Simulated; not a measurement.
A first try at vertical energies of changing the electron count of C4H6F, SMILES FC[C]1CC1, using the program's Python interface.

The script reads `c4h6f.xyz`:
```text
11

F     2.38300   -0.04180   -0.60650
C     1.36980   -0.26610    0.30600
C     0.24190    0.74170    0.06070
C    -1.10800    0.24170    0.56090
C    -0.80220    0.22970   -0.92460
H     1.04070   -1.32510    0.22110
H     1.77180   -0.10900    1.32820
H    -1.80610    1.04960    0.86440
H    -1.12920   -0.76620    1.02930
H    -0.64070   -0.78520   -1.34800
H    -1.32100    1.03070   -1.49150
```

`run_ip.py`
```python
"""Removing and adding an electron on C4H6F at fixed geometry."""

import dft


def total_energy(molecule, charge=0, unpaired=0):
    calc = molecule.calculation().functional("hf")
    if charge:
        calc = calc.charge(charge)
    if unpaired:
        calc = calc.spin("collinear", total=unpaired)
    report = calc.run().report
    if report["published_state_doubts"]:
        print("  doubts:", report["published_state_doubts"])
    return report["free_energy_ev"]

molecule = dft.Crystal.molecule_from_extxyz("c4h6f.xyz")

# total-energy differences at one geometry
parent = total_energy(molecule, 0, 1)
cation = total_energy(molecule, 1, 0)
print(f"E(N)   = {parent:.5f} eV")
print(f"E(N-1) = {cation:.5f} eV  (0 unpaired)")
print(f"vertical ionisation energy {cation - parent:.3f} eV")
other = total_energy(molecule, 1, 2)
print(f"to the state with 2 unpaired electrons: {other - parent:.3f} eV")
anion = total_energy(molecule, -1, 0)
print(f"E(N+1) = {anion:.5f} eV  (0 unpaired)")
print(f"vertical electron affinity {parent - anion:.3f} eV" + ("" if anion < parent else " (unbound in this basis)"))
print(f"fundamental gap IP - EA = {cation + anion - 2 * parent:.3f} eV")
```

```console
$ python run_ip.py
Traceback (most recent call last):
  File "run_ip.py", line 20, in <module>
    parent = total_energy(molecule, 0, 1)
  File "run_ip.py", line 12, in total_energy
    report = calc.run().report
             ~~~~~~~~^^
  ...
dft.RefusalError: crystal.periodic: [false, false, false] — plane waves serve no molecule in free space; run it in a periodic box (the manual's SCF settings, § Molecules in a box). Leave crystal.periodic out and type crystal.lattice, kpoints, scf.occupations.method, an open shell's moments and, for an ion, output.charged_corrections. Or set basis.gaussian
```
(Library frames cut from the traceback.)

Why does it end like this?

The fault: no basis is stated. The change:

```diff
--- before
+++ after
@@ -6,3 +6,3 @@
 def total_energy(molecule, charge=0, unpaired=0):
-    calc = molecule.calculation().functional("hf")
+    calc = molecule.calculation().basis(gaussian="def2-SVPD").functional("hf")
     if charge:
```

With that change:

Running `python run_ip.py` prints:
```text
E(N)   = -6914.53499 eV
E(N-1) = -6905.13841 eV  (0 unpaired)
vertical ionisation energy 9.397 eV
to the state with 2 unpaired electrons: 9.669 eV
E(N+1) = -6914.06741 eV  (0 unpaired)
vertical electron affinity -0.468 eV (unbound in this basis)
fundamental gap IP - EA = 9.864 eV
```

Total energies depend on the basis set; only differences at equal settings carry meaning. The geometry is a force-field or estimated start, not a minimum of this method, and the basis set is short of its limit. All parts are taken at fixed geometry, without zero-point energy. At an unrelaxed start these energies can be a whole eV from those at the minimum, and a small affinity can change sign. The run takes the species as open-shell (spin multiplicity 2), which needn't be its ground state. Hartree-Fock leaves correlation out, so bond, atomisation and ionisation energies come out well too low. Only the spin states typed were run; another state of an ion can lie lower, by up to an eV or two. Timing: 21 s on 1 thread of Arm Neoverse V1, on a shared host, peak memory 0.55 GiB.
